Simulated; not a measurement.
**C2H6N2S: single point in a Gaussian basis in Python**

The task is a single point in a Gaussian basis, for C2H6N2S.

Program: an electronic-structure code, driven from Python. Level of theory: PBE0/6-31G*. These are calculated values, not measurements.

### Step 1. The structure

Bond lengths: C1–N2 1.431 Å, N2–C3 1.331 Å, C3–N4 1.361 Å, C3–S5 1.674 Å, C1–H6 1.144 Å, C1–H7 1.107 Å, C1–H8 1.028 Å, N2–H9 1.053 Å, N4–H10 0.937 Å, N4–H11 1.063 Å. Angles (14 of 15 angles, heavy atoms first): C1–N2–C3 125.0°, N2–C3–N4 122.2°, N2–C3–S5 121.8°, N4–C3–S5 115.9°, C1–N2–H9 120.1°, C3–N2–H9 114.5°, N2–C1–H6 105.9°, N2–C1–H7 107.5°, N2–C1–H8 111.5°, C3–N4–H10 121.5°, C3–N4–H11 113.6°, H6–C1–H7 106.0°, H6–C1–H8 113.1°, H7–C1–H8 112.3°.

Input file c2h6n2s.xyz:

```xyz
11

C    -1.33990   -0.37960    0.31280
N    -0.29470    0.57210    0.53400
C     0.89160    0.55760   -0.06840
N     1.28720   -0.47060   -0.86770
S     2.01350    1.77860    0.16180
H    -2.24800    0.01170    0.88750
H    -1.61260   -0.33120   -0.75900
H    -1.05640   -1.32470    0.60160
H    -0.47300    1.42300    1.12800
H     2.16380   -0.52870   -1.19340
H     0.73400   -1.36520   -0.71650
```

### Step 2. Script

Input file energy_c2h6n2s.py:

```python
"""Electronic structure of the C2H6N2S molecule."""

import dft as az
import numpy as np
import pandas as pd

system = az.Crystal.molecule_from_extxyz("c2h6n2s.xyz")

model = (
    system.calculation()
    .basis(gaussian="6-31G*")
    .functional("pbe0")
    .forces()
)
trace = []
out = model.session().plan().execute(on_event=trace.append)
report = out.report
for event in trace:
    if event["event"] == "mean_field_evaluation" and event["data"]["evaluation"] <= 25:
        print("pass {evaluation:3d}  E = {energy_ev:.6f} eV  gradient {gradient_ev:.1e}".format(**event["data"]))

for key in ("converged", "free_energy_ev", "reference_energy_ev", "n_frozen", "n_occupied", "n_virtual"):
    print(f"{key:22s} {report[key]}")

state = report["mean_field"]["state"]
print(f"mean field: {state['energy']['hartree']:.7f} Ha, <S^2> = {abs(state['spin_squared']):.4f}, stability: {state.get('stability', {}).get('kind')}")

symbols = [site.symbol for site in system.cartesian_sites]
print("forces (eV/A)")
for symbol, f in zip(symbols, report["forces_ev_ang"]):
    print(f"  {symbol:2s} {f[0]:9.4f} {f[1]:9.4f} {f[2]:9.4f}")

charges = report["charge_distribution"]
table = pd.DataFrame({"atom": symbols, "mulliken": charges["mulliken_charges_e"], "lowdin": charges["lowdin_charges_e"]})
print(table.round(3).to_string())
print("dipole (e A):", np.round(charges["dipole_moment_e_ang"], 4) + 0.0)
```

### Step 3. The input behind the calls

The package turns the script's settings into the engine's input:

```yaml
crystal:
  periodic: [false, false, false]
  atoms:
    - { symbol: C, position_ang: [-1.3399, -0.3796, 0.3128] }
    - { symbol: "N", position_ang: [-0.2947, 0.5721, 0.534] }
    - { symbol: C, position_ang: [0.8916, 0.5576, -0.0684] }
    - { symbol: "N", position_ang: [1.2872, -0.4706, -0.8677] }
    - { symbol: S, position_ang: [2.0135, 1.7786, 0.1618] }
    - { symbol: H, position_ang: [-2.248, 0.0117, 0.8875] }
    - { symbol: H, position_ang: [-1.6126, -0.3312, -0.759] }
    - { symbol: H, position_ang: [-1.0564, -1.3247, 0.6016] }
    - { symbol: H, position_ang: [-0.473, 1.423, 1.128] }
    - { symbol: H, position_ang: [2.1638, -0.5287, -1.1934] }
    - { symbol: H, position_ang: [0.734, -1.3652, -0.7165] }
basis:
  gaussian:
    orbitals: "6-31G*"
hamiltonian:
  xc: pbe0
output:
  forces: true
```

### Step 4. Launch

The run is started by

```bash
python energy_c2h6n2s.py
```

The program printed:

```text
pass   1  E = -15971.183932 eV  gradient 4.9e+01
pass   2  E = -15970.163846 eV  gradient 5.4e+01
pass   3  E = -15976.076896 eV  gradient 8.4e+00
pass   4  E = -15976.259441 eV  gradient 2.1e+00
pass   5  E = -15976.268120 eV  gradient 1.0e+00
pass   6  E = -15976.268039 eV  gradient 1.0e+00
pass   7  E = -15976.596763 eV  gradient 1.3e+00
pass   8  E = -15976.601180 eV  gradient 2.3e-01
pass   9  E = -15976.601208 eV  gradient 2.0e-01
pass  10  E = -15976.601291 eV  gradient 4.5e-02
pass  11  E = -15976.601295 eV  gradient 8.0e-03
pass  12  E = -15976.601316 eV  gradient 1.2e-02
pass  13  E = -15976.601316 eV  gradient 2.7e-03
pass  14  E = -15976.601316 eV  gradient 7.5e-04
pass  15  E = -15976.601316 eV  gradient 7.6e-05
pass  16  E = -15976.601316 eV  gradient 1.1e-04
pass  17  E = -15976.601316 eV  gradient 2.1e-05
pass  18  E = -15976.601316 eV  gradient 2.1e-05
converged              True
free_energy_ev         -15976.601336036232
reference_energy_ev    -15976.601336036232
n_frozen               0
n_occupied             [24, 24]
n_virtual              [67, 67]
mean field: -587.1292698 Ha, <S^2> = 0.0000, stability: minimum
forces (eV/A)
  C    -2.2639    3.5602   -0.7419
  N    -0.3673    1.2080    1.1356
  C     2.4004    0.6834   -0.2932
  N    -7.0625   -1.9676    2.2499
  S     0.0661    0.6905    0.1896
  H     1.1467   -0.9777   -0.6449
  H    -0.0902   -0.4672    0.2683
  H     0.4017   -2.6024    0.8482
  H     0.4545   -1.4353   -1.0910
  H     3.9595   -0.0256   -1.1809
  H     1.3550    1.3339   -0.7397
   atom  mulliken  lowdin
0     C    -0.396  -0.264
1     N    -0.583  -0.185
2     C     0.339  -0.233
3     N    -0.738  -0.291
4     S    -0.343  -0.200
5     H     0.197   0.146
6     H     0.205   0.133
7     H     0.205   0.121
8     H     0.392   0.284
9     H     0.386   0.240
10    H     0.337   0.249
dipole (e A): [-0.871  -0.915  -0.0096]
```

Wall time 4.6 s (1 thread of Arm Neoverse V2, shared host); peak memory 0.28 GiB.

Lines on the test bed's own set-up are left out of the output.

### Step 5. What the engine kept of the run

From the engine's report, whether the script printed it or not:

| item | value |
| --- | --- |
| SCF cycles in all | 18 |
| orbitals | 91 |
| total energy (eV) | -15976.60134 |

### Step 6. Summary of results

| quantity | value |
| --- | --- |
| total energy | -15976.6013 eV |
| largest force | 7.669 eV/Å |
| dipole moment | 6.07 D |

Forces reach 7.67 eV/Å, so the atoms aren't at rest. The geometry is a force-field or estimated start, not a minimum of this method, and the basis set is short of its limit. The Löwdin charges here are taken after orthogonalising the functions within each atom; they differ from plain Löwdin charges, and their signs can be unphysical. Early passes use coarser integrals and grids, so their energies can't be compared with the last.
